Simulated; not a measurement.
Reaction: PH3 (phosphane, SMILES P) → PH3+ (parent SMILES P, doublet) + e-
Each species at its own B3LYP-D3(BJ)/def2-TZVP minimum.

Total energies in hartree. Radicals and triplets start from unrestricted determinants; spin-orbit coupling is neglected. Correlated methods leave the cores frozen. No relativity.

```tsv
species	HF/cc-pV(T+d)Z	CCSD(T)/cc-pV(T+d)Z	HF/cc-pV(Q+d)Z	CCSD(T)/cc-pV(Q+d)Z	CCSDT(Q)/cc-pV(Q+d)Z
1: PH3 (SMILES P)	-342.48995	-342.69519	-342.49365	-342.70959	-342.71074
2: PH3+ (parent SMILES P, doublet)	-342.17580	-342.33687	-342.17967	-342.34897	-342.34991
```

Work out the adiabatic ionisation energy (0 K, harmonic B3LYP-D3(BJ) zero-point energies) in eV: take Hartree-Fock from cc-pV(Q+d)Z, extrapolate the CCSD(T) correlation energy as X^-3 (X = 3, 4), and add CCSDT(Q) - CCSD(T) in cc-pV(Q+d)Z. The further terms named in the bracket sum to -0.00033 hartree. 1 hartree = 27.211 eV.


Species 1: correlation (64·(-0.21594) - 27·(-0.20524))/37 = -0.22375; step -0.00115; E1 = -342.49365 + (-0.22375) + (-0.00115) = -342.71855
Species 2: correlation (64·(-0.16930) - 27·(-0.16107))/37 = -0.17531; step -0.00094; E2 = -342.17967 + (-0.17531) + (-0.00094) = -342.35592
-1·E1 +1·E2 -0.00033 = 0.36230 hartree = 9.86 eV. Measured: 9.87 eV (CCCBDB table in ASE). The composite differs from it by -0.01 eV; core, relativistic and spin-orbit terms are not in it.
